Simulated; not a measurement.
A run for the program: R-CCSD(T)/aug-cc-pV(T+d)Z on H2S (SMILES S). Files ending in .json are basis or fitting sets from the Basis Set Exchange.

Input:
```yaml
crystal:
  periodic: [false, false, false]
  atoms:
    - {symbol: S, position_ang: [-0.31625139, 0.11783703, -0.45729565]}
    - {symbol: H, position_ang: [-0.22977986, 1.43462952, -0.20979202]}
    - {symbol: H, position_ang: [0.59313329, -0.17891188, 0.48813437]}
basis:
  gaussian:
    orbitals: aug-cc-pV_T+d_Z.json
magnetization: {spin_polarized: false}
correlation: {method: ccsd_t, electrons: outside_noble_gas}
scf: {lower_state_search: off}
```

Q: What total energy does the run end on?

A: -398.9436 hartree (reference determinant -398.7158, T1 diagnostic 0.010).
